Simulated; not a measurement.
This script for an active-space calculation of ClNa with the program's Python interface holds a mistake.

The script reads `clna.xyz`:
```text
2

Na   -0.98000    0.30090   -0.51210
Cl    1.00950   -0.36100    0.51610
```

`cas.py`
```python
# -*- coding: utf-8 -*-
"""Active-space calculation on ClNa."""

import warnings

import dft as az

warnings.simplefilter("ignore", az.DeckWarning)

clna = az.Crystal.molecule_from_extxyz("clna.xyz")

calc = clna
calc = calc.basis(gaussian="def2-SVP")
calc = calc.correlation(active_electrons=4, active_orbitals=5)
for method in [None]:
    report = (calc if method is None else calc.correlation(method)).run(threads=1).report
    space = report["configurations"]
    state = space["states"][0]
    print(method or "casscf", f"total {report['free_energy_ev'] / 27.211386246:.6f} Ha, active-space state {state['energy']['hartree']:.6f} Ha, mean field {report['reference_energy_ev'] / 27.211386246:.6f} Ha")
    print("  determinants", state["n_determinants"], " natural occupations", [round(n, 3) for n in space["natural_occupations"]])
```

```console
$ python cas.py
Traceback (most recent call last):
  File "cas.py", line 13, in <module>
    calc = calc.basis(gaussian="def2-SVP")
           ^^^^^^^^^^
AttributeError: 'Crystal' object has no attribute 'basis'
```

Find the fault and give the corrected script.

The fault: settings are called on the crystal, without .calculation(). The correction:

```diff
--- before
+++ after
@@ -11,3 +11,3 @@
 
-calc = clna
+calc = clna.calculation()
 calc = calc.basis(gaussian="def2-SVP")
```

With that change:

```console
$ python cas.py
casscf total -621.255233 Ha, active-space state -621.255233 Ha, mean field -621.222268 Ha
  determinants 100  natural occupations [1.986, 1.985, 0.012, 0.011, 0.005]
```

Total energies depend on the basis set; only differences at equal settings carry meaning. The geometry is a force-field or estimated start, not a minimum of this method, and the basis set is short of its limit. The active space starts as a window about the frontier orbitals and is then optimised, not chosen by chemistry. It ran for 1.4 s on 1 thread of Arm Neoverse V1 (shared host), peak memory 0.14 GiB.
